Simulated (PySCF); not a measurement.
Order these species by their calculated properties.

Each SMILES stands for a single optimised conformer of the isolated species, non-relativistic unless stated. Electronic properties by PySCF.

The conformers computed, where there is a choice (atom-mapped SMILES and torsion angles):
- `[CH3:1][CH2:2][O:3][C:4](=[O:5])[O:6][CH3:7]`: C1–C2–O3–C4 -80°, C2–O3–C4–O5 -2°, O3–C4–O6–C7 180°
- `[CH3:1][SiH2:2][N:3]([SiH3:4])[SiH3:5]`: C1–Si2–N3–Si4 29°
- `[F:1][SiH2:2][CH2:3][Cl:4]`: F1–Si2–C3–Cl4 180°
- `[CH3:1][S:2][C@:3]([CH3:4])([F:5])[SiH3:6]`: C1–S2–C3–C4 63°
- `[CH:1]#[C:2][P@@H+:3]([CH3:4])[CH2:5][PH:6][CH3:7]`: C2–P3–C5–P6 171°, P3–C5–P6–C7 177°
- `[CH3:1][O:2][CH2:3][P:4]([CH3:5])[CH2:6][PH2:7]`: C1–O2–C3–P4 -75°, O2–C3–P4–C5 -166°, C3–P4–C6–P7 53°, H–P7–C6–P4 55°, H–P7–C6–P4 146°
- `[CH3:1][SiH:2]([CH3:3])[O:4][SiH:5]([CH3:6])[CH3:7]`: C1–Si2–O4–Si5 -74°, Si2–O4–Si5–C6 -97°
- `[CH3:1][C@@H:2]([F:3])[O:4][C:5]([CH3:6])([CH3:7])[CH3:8]`: C1–C2–O4–C5 160°, C2–O4–C5–C6 -72°
- `[CH3:1][C:2]([CH3:3])([CH3:4])[SiH2:5][O:6][SiH3:7]`: C1–C2–Si5–O6 59°

The conformers of `C=C[C@H]1CCC(F)=CO1`, `[SiH3]NN=C1CCCC1` and `CC1=C[C@@]12COC[C@@H]2F` aren't listed.

Question: Rank by dipole moment, highest first (CAM-B3LYP/def2-SVPD at GFN2-xTB geometries).
A. `C#CC=S`
B. `N([SiH3])([SiH3])[SiH2]C`
C. `P#CN([SiH3])[SiH3]`
D. `CCOC(=O)OC`

Answer: C (2.53 D), A (2.25 D), B (0.64 D), D (0.38 D).

Q: By how much do the two ends of that ranking differ?

A: By 2.15 D, between `[SiH3]N([SiH3])C#P` and `CCOC(=O)OC`.

Question: Rank by static isotropic polarisability, highest first (B3LYP/def2-SVPD at GFN2-xTB geometries).
A. `C#C[P@@H+](C)CPC`
B. `C(#N)[Si@@H](O[SiH3])C`
C. `F[SiH2]CCl`
D. `CS[C@](C)(F)[SiH3]`
E. `COCP(C)CP`

Answer: E (108.3 au), A (103.7 au), D (87.6 au), B (79.9 au), C (52.5 au).

Q: Give the two extremes of that set as polarisability volumes in Å³.

A: `F[SiH2]CCl`: 7.78 Å³; `COCP(C)CP`: 16.04 Å³.

Question: Rank by HOMO–LUMO gap, lowest first (PBE0/pcSseg-1 at GFN2-xTB geometries).
A. `CC1=C[C@@]12COC[C@@H]2F`
B. `C=C[C@H]1CCC(F)=CO1`
C. `C[C@@H](F)OC(C)(C)C`
D. `[SiH](C)(O[SiH](C)C)C`
E. `[SiH3]NN=C1CCCC1`
F. `CC(C)(C)[SiH2]O[SiH3]`

Answer: B (6.27 eV), E (6.53 eV), A (7.02 eV), F (7.94 eV), D (9.02 eV), C (9.44 eV).

Q: By how much do the two ends of that ranking differ?

A: By 3.17 eV, between `C[C@@H](F)OC(C)(C)C` and `C=C[C@H]1CCC(F)=CO1`.

Question: Rank by lowest triplet excitation (Tamm–Dancoff), lowest first (TDA B3LYP/def2-SVPD at GFN2-xTB geometries).
A. `C#C[P@@H+](C)CPC`
B. `F[SiH2]CCl`
C. `COCP(C)CP`
D. `CS[C@](C)(F)[SiH3]`

Answer: A (4.78 eV), D (4.94 eV), C (5.06 eV), B (5.89 eV).

Q: By how much do the two ends of that ranking differ?

A: By 1.11 eV, between `F[SiH2]CCl` and `C#C[P@@H+](C)CPC`.

Question: Rank by electronic spatial extent ⟨r²⟩ about the centre of nuclear charge, lowest first (B3LYP/def2-SVPD at GFN2-xTB geometries).
A. `C[Si@@H](C#N)O[SiH3]`
B. `C#C[P@@H+](C)CPC`
C. `F[C@@](C)(SC)[SiH3]`
D. `F[SiH2]CCl`

Answer: D (643 bohr²), C (973 bohr²), A (1125 bohr²), B (1547 bohr²).

Q: By how much do the two ends of that ranking differ?

A: By 904 bohr², between `C#C[P@@H+](C)CPC` and `F[SiH2]CCl`.

Question: Rank by lowest singlet excitation, lowest first (TDDFT B3LYP/def2-SVPD at GFN2-xTB geometries).
A. `C#C[P@@H+](C)CPC`
B. `[SiH3][C@](F)(C)SC`
C. `C([Si@@H](O[SiH3])C)#N`
D. `COCP(C)CP`
E. `ClC[SiH2]F`

Answer: A (4.98 eV), B (5.31 eV), D (5.62 eV), E (6.42 eV), C (6.68 eV).

Q: Give the two extremes of that set as wavelengths.

A: `C#C[P@@H+](C)CPC`: 249 nm; `C[Si@@H](C#N)O[SiH3]`: 186 nm.

Wall time of the runs: TDDFT CAM-B3LYP/def2-SVPD (4 runs, 6 to 16 atoms), 5.6 to 56 s each; PBE0/pcSseg-1 NMR shielding (6 runs, 18 to 21 atoms), 29 s to 2.4 min each; TDDFT B3LYP/def2-SVPD (5 runs, 8 to 19 atoms), 5.5 to 93 s each. They ran on one thread of various Arm Neoverse and Intel Xeon processors (where recorded). The times give a sense of scale, and aren't a controlled comparison. Some hosts were shared, so the times are rough.
